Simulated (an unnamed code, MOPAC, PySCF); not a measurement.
Enthalpy of formation at 298 K: 5 cases among radicals of organics with nitrogen, in kcal/mol, species as SMILES. Set-up: 6-31G* and kin with 6d, 5d where marked; UHF or UKS for open shells; 6-311+G** with 5d; spin-orbit terms left out; non-relativistic; dispersion terms only where a functional's name holds one; frozen cores in correlated levels. CBS(X,Y): correlation extrapolated as X^-3; Hartree-Fock from the larger set. [CCSD(T)-MP2]/basis is that difference in the basis named. First-principles rows: single points at B3LYP-D3(BJ) geometries (unnamed code), with unscaled harmonic terms from B3LYP/6-31G* at its own minima, enthalpies of formation by atomisation with measured atoms. Semi-empirical rows: MOPAC heats of formation at their own minima for 298 K.

Coupled cluster (unnamed code) is a level with limits of its own, used here on species with T1 under 0.025 (0.045 for open shells) and stable references: (a) RI-MP2/CBS(cc-pVTZ,cc-pVQZ)+[CCSD(T)-MP2]/cc-pVDZ; (b) RI-MP2/CBS(aug-cc-pVTZ,aug-cc-pVQZ)+[CCSD(T)-MP2]/aug-cc-pVTZ; (c) RI-MP2/CBS(cc-pVTZ,cc-pVQZ)+[CCSD(T)-MP2]/cc-pVTZ; (d) CCSD(T)/CBS(cc-pVTZ,cc-pVQZ).

| species | atoms | coupled cluster | difference of B3LYP/6-31G* (unnamed code) | difference of PM6 (MOPAC) | difference of PBE/6-311+G** (unnamed code) | difference of M06-2X/6-311+G** (PySCF) | difference of r2SCAN-D4/def2-TZVPD (unnamed code + dftd4) | difference of PBE0/def2-TZVPD (unnamed code) |
|---|---|---|---|---|---|---|---|---|
| C[NH] (CH4N) | 6 | 43.0 (b) | -2.0 | -7.9 | -9.9 | 4.4 | -2.2 | -3.0 |
| [CH]1CN1 | 7 | 85.3 (c) | -0.2 | -22.4 | -22.4 | 0.7 | -6.8 | -11.0 |
| [CH2]CN | 9 | 39.1 (c) | 3.1 | -16.0 | -14.1 | 5.0 | -2.7 | -4.0 |
| [CH2]N(C)C | 12 | 35.7 (a) | 0.2 | -20.2 | -17.6 | 5.9 | -2.6 | -5.2 |
| CC(C)[CH]N | 15 | 20.7 (d) | 4.2 | -24.3 | -22.0 | 5.8 | -5.3 | -8.3 |

```csv
level,cases,mean signed difference,mean absolute difference,median absolute difference,largest absolute difference
B3LYP/6-31G* (unnamed code),5,1.06,1.94,2.00,4.2
PM6 (MOPAC),5,-18.16,18.16,20.20,24.3
PBE/6-311+G** (unnamed code),5,-17.20,17.20,17.60,22.4
M06-2X/6-311+G** (PySCF),5,4.36,4.36,5.00,5.9
r2SCAN-D4/def2-TZVPD (unnamed code + dftd4),5,-3.92,3.92,2.70,6.8
PBE0/def2-TZVPD (unnamed code),5,-6.30,6.30,5.20,11.0
```

B3LYP/6-31G* lies above in 3 of 5 cases and within 2 kcal/mol in 3; mean signed difference 1.06 kcal/mol, mean absolute 1.94 kcal/mol (1.77 over the 3 cases of up to 9 atoms, 2.20 over the larger). These figures hold for the species listed.

How the rows were picked: cases drawn at random among the computed members of the class with clean coupled-cluster diagnostics. The batch they came from held 6 cases of this property in the class: 0 with a tabulated value, 5 with clean coupled cluster alone, 1 with neither, which enter no statistics. The levels are drawn from those run on every case listed, the commonest habits more often. No case is left out for the size of its miss. Left out are saddle points of the reference geometry, anions that the best level run finds unbound, excited spin states, species near biochemistry, cases with under five habitual levels, runs that failed or whose electronic state is in doubt, and table entries that another table contradicts.
